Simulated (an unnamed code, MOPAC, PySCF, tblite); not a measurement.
Scan of H2Si, triplet (an excited state: the ground state is a singlet): symmetric bend, bond length relaxed. Scanned: H-Si-H angle. Other coordinates (Si-H bond length) were minimised at PBE0/def2-TZVP.

Levels: GFN2-xTB, 300 K electronic temperature (tblite); UHF/6-31G* = PySCF 2.14.0 with unrestricted Hartree-Fock/6-31G*, spherical d; PM6, unrestricted, heats of formation (MOPAC); FCI/def2-TZVP = full CI/def2-TZVP, frozen core (unnamed code).

Energies relative to the lowest point of each profile, in kJ/mol; the last columns give the difference from FCI:

```tsv
a / °	GFN2-xTB	UHF/6-31G*	PM6	FCI/def2-TZVP	GFN2-xTB − FCI/def2-TZVP	UHF/6-31G* − FCI/def2-TZVP	PM6 − FCI/def2-TZVP
171.83	46.9	109.8	76.8	93.5	-46.6	16.3	-16.7
163.82	36.6	88.4	56.0	74.8	-38.2	13.6	-18.7
154.91	23.8	61.2	36.4	51.5	-27.7	9.7	-15.1
149.69	17.1	46.3	26.7	38.8	-21.7	7.5	-12.2
141.39	8.6	26.1	14.0	21.7	-13.1	4.4	-7.6
130.80	1.8	8.1	3.4	6.4	-4.7	1.6	-3.1
123.31	0.0	1.4	0.0	0.9	-0.9	0.4	-0.9
117	0.7	0.0	0.2	0.0	0.7	0.0	0.2
107.94	5.9	5.4	5.8	5.1	0.8	0.3	0.7
98.18	18.4	22.0	20.0	19.9	-1.5	2.1	0.1
91.89	31.4	39.2	34.0	35.1	-3.6	4.1	-1.1
82.58	60.6	75.1	62.3	66.5	-6.0	8.5	-4.3
76.43	88.4	106.3	—	93.9	-5.5	12.4	—
68.78	136.4	154.3	—	135.7	0.6	18.6	—
```

GFN2-xTB is furthest from FCI/def2-TZVP at 171.83 (-46.6 kJ/mol, below); its mean absolute difference over the points is 12.3 kJ/mol.

UHF/6-31G* is furthest from FCI/def2-TZVP at 68.78 (18.6 kJ/mol, above); its mean absolute difference over the points is 7.1 kJ/mol.

PM6 is furthest from FCI/def2-TZVP at 163.82 (-18.7 kJ/mol, below); its mean absolute difference is 6.7 kJ/mol over the points it has. These leave out the two smallest angles, so this mean is not comparable with the other two.

A dash means that the run gave no value there, or that the column was ended at a point which the program doubted or which failed a test of continuity chosen for this set; such a test can also cut sound points.

The scan ran from 180.0 to 60.0; beyond the range shown the relaxed coordinates jump or full CI changes its symmetry label.
